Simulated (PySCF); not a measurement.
CH5Si (SMILES C[SiH2-]), charge -1, singlet, at the geometry of the source list (in this run its highest filled SCF level lies above zero, so its values depend strongly on the basis, on diffuse functions most of all). Base run: CCSD(T)/def2-SV(P) (PySCF).

Here is a job for PySCF.
```python
from pyscf import gto, scf, cc

mol = gto.M(
    atom='''
C     0.00000000    0.19874800   -0.78725300
Si    0.00000000    0.19874800    1.09291600
H     0.00000000   -0.82101400   -1.17915000
H    -0.88314000    0.70862900   -1.17915000
H     0.88314000    0.70862900   -1.17915000
H    -1.20484400   -0.49686900    1.61589500
H     1.20484400   -0.49686900    1.61589500
''',
    basis='def2-sv(p)',
    charge=-1,
    verbose=4,
)

mf = scf.RHF(mol)
mf.kernel()

mycc = cc.CCSD(mf)
mycc.kernel()
et = mycc.ccsd_t()
print('E(CCSD(T)) = %.10f' % (mycc.e_tot + et))
```

Variants of this job, named by their change:

```tsv
change	ΔE vs base (mEh)	MP2 correlation (Eh)	CC correlation without the perturbative part (Eh)	basis functions
base	0.000	-0.22951	-0.26603	42
cc.conv_tol = 1e-9	0.000	-0.22951	-0.26603	42
cart = on	-19.664	-0.23951	-0.27635	44
cc.diis_space = 10	0.000	-0.22951	-0.26603	42
cc.diis_space = 3	0.000	-0.22951	-0.26603	42
cc.level_shift = 0.2	0.000	-0.22951	-0.26603	42
method = ccsd	6.714	-0.22951	-0.26603	42
cc.direct = True	0.000	-0.22951	-0.26603	42
cc.iterative_damping = 0.8	0.000	-0.22951	-0.26603	42
method = cisd	30.357	-	-	42
```
